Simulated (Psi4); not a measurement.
# B3LYP/6-311+G(d,p) (sweep point 5) run of C2H2O (ethynol), part 2 of 2

Psi4 1.11. Earlier steps stand in the parts before.

**3. The doublet cation at the same level**

Contents of job.dat:

```
memory 1600 MB

molecule {
  1 2
  C     -1.027960     0.038650    -0.424070
  C      0.009820    -0.053000     0.166870
  O      1.097770    -0.176120     0.869910
  H     -1.945390     0.121870    -0.953240
  H      1.865760     0.068610     0.340550
  symmetry c1
}

set globals {
  basis                6-311+G**
  reference            uks
  puream               true
  scf_type             pk
  dft_radial_points    75
  dft_spherical_points 302
  maxiter              100
}

E, wfn = energy('b3lyp', return_wfn=True)
```

On the command line:

```bash
$ psi4 -n 1 job.dat job.out
```

job.out:

```text
Psi4 1.11 release

   => Loading Basis Set <=

    Name: 6-311+G**
    Role: ORBITAL
    Keyword: BASIS

         ---------------------------------------------------------
                                   SCF
                              UKS Reference
                        1 Threads,   1525 MiB Core
         ---------------------------------------------------------

  ==> Geometry <==

    Molecular point group: c1
    Full point group: C1

    Geometry (in Angstrom), charge = 1, multiplicity = 2:

       Center              X                  Y                   Z               Mass
    ------------   -----------------  -----------------  -----------------  -----------------
         C           -1.153185746290     0.105234533479    -0.667110100377    12.000000000000
         C           -0.115405746290     0.013584533479    -0.076170100377    12.000000000000
         O            0.972544253710    -0.109535466521     0.626869899623    15.994914619570
         H           -2.070615746290     0.188454533479    -1.196280100377     1.007825032230
         H            1.740534253710     0.135194533479     0.097509899623     1.007825032230

  Running in c1 symmetry.

  Rotational constants: A =     22.59362  B =      0.32795  C =      0.32326 [cm^-1]
  Rotational constants: A = 677339.83368  B =   9831.66796  C =   9691.00192 [MHz]
  Nuclear repulsion =   58.459965976497507

  Charge       = 1
  Multiplicity = 2
  Electrons    = 21
  Nalpha       = 11
  Nbeta        = 10

  ==> Algorithm <==

  SCF Algorithm Type is PK.
  DIIS enabled.
  MOM disabled.
  Fractional occupation disabled.
  Guess Type is SAD.
  Energy threshold   = 1.00e-06
  Density threshold  = 1.00e-06
  Integral threshold = 1.00e-12

  ==> Primary Basis <==

  Basis Set: 6-311+G**
    Blend: 6-311+G**
    Number of shells: 38
    Number of basis functions: 78
    Number of Cartesian functions: 81
    Spherical Harmonics?: true
    Max angular momentum: 2

  ==> DFT Potential <==

   => LibXC <=

    Version 7.1.2

   => Composite Functional: B3LYP <=

    B3LYP Hyb-GGA Exchange-Correlation Functional

    Deriv               =              1
    GGA                 =           TRUE
    Meta                =          FALSE

    Exchange Hybrid     =           TRUE
    MP2 Hybrid          =          FALSE

   => Exchange Functionals <=

    0.0800   Slater exchange
    0.7200         Becke 88

   => Exact (HF) Exchange <=

    0.2000               HF

   => Correlation Functionals <=

    0.1900   Vosko, Wilk & Nusair (VWN5_RPA)
    0.8100   Lee, Yang & Parr

   => LibXC Density Thresholds  <==

    XC_HYB_GGA_XC_B3LYP:  1.00E-15

   => Molecular Quadrature <=

    Radial Scheme          =       TREUTLER
    Pruning Scheme         =           NONE
    Nuclear Scheme         =       TREUTLER

    Blocking Scheme        =         OCTREE
    BS radius alpha        =              1
    Pruning alpha          =              1
    Radial Points          =             75
    Spherical Points       =            302
    Total Points           =         110225
    Total Blocks           =            871
    Max Points             =            256
    Max Functions          =             78
    Weights Tolerance      =       1.00E-15

  ==> Integral Setup <==

  Using in-core PK algorithm.
   Calculation information:
      Number of atoms:                   5
      Number of AO shells:              38
      Number of primitives:             69
      Number of atomic orbitals:        81
      Number of basis functions:        78

      Integral cutoff                 1.00e-12
      Number of threads:                 1

  Performing in-core PK
  Using 9495642 doubles for integral storage.
  We computed 262750 shell quartets total.
  Whereas there are 274911 unique shell quartets.

  ==> DiskJK: Disk-Based J/K Matrices <==

    J tasked:                  Yes
    K tasked:                  Yes
    wK tasked:                  No
    Memory [MiB]:              925
    Schwarz Cutoff:          1E-12

  Cached 100.0% of DFT collocation blocks in 0.214 [GiB].

  Minimum eigenvalue in the overlap matrix is 4.2300623678E-05.
  Reciprocal condition number of the overlap matrix is 6.4108553538E-06.
    Using symmetric orthogonalization.

  ==> Pre-Iterations <==

  SCF Guess: Superposition of Atomic Densities via on-the-fly atomic UHF (no occupation information).

   -------------------------
    Irrep   Nso     Nmo
   -------------------------
     A         78      78
   -------------------------
    Total      78      78
   -------------------------

  ==> Iterations <==

                        Total Energy        Delta E     RMS |[F,P]|

   @UKS iter SAD:  -152.03277188936576   -1.52033e+02   0.00000e+00
   @UKS iter   1:  -152.10536051431487   -7.25886e-02   6.34933e-03 DIIS/ADIIS
   @UKS iter   2:  -152.08957627061167    1.57842e-02   6.16679e-03 DIIS/ADIIS
   @UKS iter   3:  -152.19952269413307   -1.09946e-01   2.82879e-03 DIIS/ADIIS
   @UKS iter   4:  -152.22148453376838   -2.19618e-02   5.65752e-04 DIIS/ADIIS
   @UKS iter   5:  -152.22186027905687   -3.75745e-04   3.69686e-04 DIIS/ADIIS
   @UKS iter   6:  -152.22222632571206   -3.66047e-04   7.40807e-05 DIIS
   @UKS iter   7:  -152.22224741191505   -2.10862e-05   2.05130e-05 DIIS
   @UKS iter   8:  -152.22225109605142   -3.68414e-06   3.86522e-06 DIIS
   @UKS iter   9:  -152.22225133746582   -2.41414e-07   1.45823e-06 DIIS
   @UKS iter  10:  -152.22225136771380   -3.02480e-08   5.41066e-07 DIIS
  Energy and wave function converged.

  ==> Post-Iterations <==

   Electrons on quadrature grid:
      Nalpha   =   10.9999993315 ; deviation = -6.685e-07
      Nbeta    =    9.9999995242 ; deviation = -4.758e-07
      Ntotal   =   20.9999988556 ; deviation = -1.144e-06

   @Spin Contamination Metric:   4.330084018E-03
   @S^2 Expected:                7.500000000E-01
   @S^2 Observed:                7.543300840E-01
   @S   Expected:                5.000000000E-01
   @S   Observed:                5.000000000E-01

    Orbital Energies [Eh]
    ---------------------

    Alpha Occupied:

       1A    -19.531177     2A    -10.577263     3A    -10.525490
       4A     -1.428445     5A     -1.111412     6A     -0.939982
       7A     -0.830003     8A     -0.774722     9A     -0.759055
      10A     -0.609332    11A     -0.601962

    Alpha Virtual:

      12A     -0.248337    13A     -0.246489    14A     -0.234532
      15A     -0.151462    16A     -0.132840    17A     -0.112675
      18A     -0.109319    19A     -0.089744    20A     -0.063004
      21A     -0.052108    22A     -0.013482    23A     -0.009020
      24A      0.028540    25A      0.058598    26A      0.068055
      27A      0.101535    28A      0.114887    29A      0.176591
      30A      0.247780    31A      0.266937    32A      0.295351
      33A      0.347479    34A      0.370692    35A      0.439488
      36A      0.461513    37A      0.561448    38A      0.668295
      39A      0.748906    40A      0.760497    41A      0.790153
      42A      0.809162    43A      0.822345    44A      0.868948
      45A      0.869555    46A      0.939801    47A      1.078704
      48A      1.191549    49A      1.247145    50A      1.261568
      51A      1.322469    52A      1.387630    53A      1.424450
      54A      1.651492    55A      1.752200    56A      1.905090
      57A      1.999413    58A      2.232748    59A      2.255732
      60A      2.322468    61A      2.360619    62A      2.390798
      63A      2.579831    64A      2.635981    65A      2.739230
      66A      2.955332    67A      2.983496    68A      3.010366
      69A      3.028999    70A      3.156897    71A      3.538713
      72A      3.665844    73A      4.646973    74A      4.976776
      75A      5.352045    76A     23.187738    77A     24.807972
      78A     49.635738

    Beta Occupied:

       1A    -19.523592     2A    -10.574645     3A    -10.516123
       4A     -1.413753     5A     -1.077662     6A     -0.932727
       7A     -0.819890     8A     -0.767414     9A     -0.711207
      10A     -0.591473

    Beta Virtual:

      11A     -0.480252    12A     -0.240830    13A     -0.229771
      14A     -0.201239    15A     -0.145852    16A     -0.128476
      17A     -0.109802    18A     -0.103479    19A     -0.085859
      20A     -0.061760    21A     -0.045669    22A     -0.012271
      23A     -0.007678    24A      0.031220    25A      0.059640
      26A      0.072478    27A      0.102906    28A      0.115467
      29A      0.182421    30A      0.249294    31A      0.287275
      32A      0.298715    33A      0.369397    34A      0.373374
      35A      0.444971    36A      0.468734    37A      0.565356
      38A      0.675836    39A      0.759288    40A      0.782872
      41A      0.796292    42A      0.835761    43A      0.847408
      44A      0.876409    45A      0.888952    46A      0.947507
      47A      1.090082    48A      1.200229    49A      1.270039
      50A      1.277883    51A      1.336567    52A      1.395879
      53A      1.426857    54A      1.659392    55A      1.756656
      56A      1.931399    57A      2.003458    58A      2.238814
      59A      2.257892    60A      2.326527    61A      2.397755
      62A      2.400803    63A      2.611549    64A      2.641730
      65A      2.760190    66A      2.964324    67A      2.998249
      68A      3.022743    69A      3.054065    70A      3.161644
      71A      3.544528    72A      3.677393    73A      4.678033
      74A      4.983289    75A      5.358434    76A     23.194279
      77A     24.815945    78A     49.643285

    Final Occupation by Irrep:
              A
    DOCC [    10 ]
    SOCC [     1 ]
    NA   [    11 ]
    NB   [    10 ]

  @UKS Final Energy:  -152.22225136771380

   => Energetics <=

    Nuclear Repulsion Energy =             58.4599659764975073
    One-Electron Energy =                -315.2239256012781539
    Two-Electron Energy =                 120.5643994969610446
    DFT Exchange-Correlation Energy =     -16.0226912398942005
    Empirical Dispersion Energy =           0.0000000000000000
    VV10 Nonlocal Energy =                  0.0000000000000000
    Total Energy =                       -152.2222513677137954

  UHF NO Occupations:
  HONO-2 :    9  A 1.9995478
  HONO-1 :   10  A 1.9986939
  HONO-0 :   11  A 1.0000000
  LUNO+0 :   12  A 0.0013061
  LUNO+1 :   13  A 0.0004522
  LUNO+2 :   14  A 0.0002566
  LUNO+3 :   15  A 0.0000747

Computation Completed

Properties will be evaluated at   0.000000,   0.000000,   0.000000 [a0]

Properties computed using the SCF density matrix

 Multipole Moments:

 ------------------------------------------------------------------------------------
     Multipole            Electronic (a.u.)      Nuclear  (a.u.)        Total (a.u.)
 ------------------------------------------------------------------------------------

 L = 1.  Multiply by 2.5417464519 to convert [e a0] to [Debye]
 Dipole X            :          0.1821046           -0.3047683           -0.1226636
 Dipole Y            :         -0.0362902            0.3028848            0.2665946
 Dipole Z            :          0.1662160           -1.0270514           -0.8608354
 Magnitude           :                                                    0.9094815

 ------------------------------------------------------------------------------------

	total time  =          7 seconds =       0.12 minutes

    Psi4 run time: 0:00:06.88
```

It took 9 s on 1 thread of Intel Xeon at 2.70GHz, shared host; peak memory 0.49 GiB.

**4. Results**

This closing draws on all 2 parts.

Level: B3LYP/6-311+G** (sweep point 5).

| quantity | value |
| --- | --- |
| singlet C2H2O: total energy | -152.59249 Eh |
| singlet C2H2O: dipole moment | 1.79 D |
| singlet C2H2O: HOMO energy | -7.12 eV |
| singlet C2H2O: LUMO energy | -0.64 eV |
| singlet C2H2O: HOMO–LUMO gap | 6.48 eV |
| doublet cation: total energy | -152.22225 Eh |
| doublet cation: HOMO energy (highest over α and β) | -16.09 eV |
| doublet cation: LUMO energy (lowest over α and β) | -13.07 eV |
| doublet cation: ⟨S²⟩ | 0.754 |
| vertical ionisation energy (to the doublet cation) | 10.075 eV |

**Reading.** The vertical ionisation energy comes to 10.07 eV (232 kcal/mol). −ε(HOMO) before ionisation, 7.12 eV, is 2.95 eV below this ionisation energy.
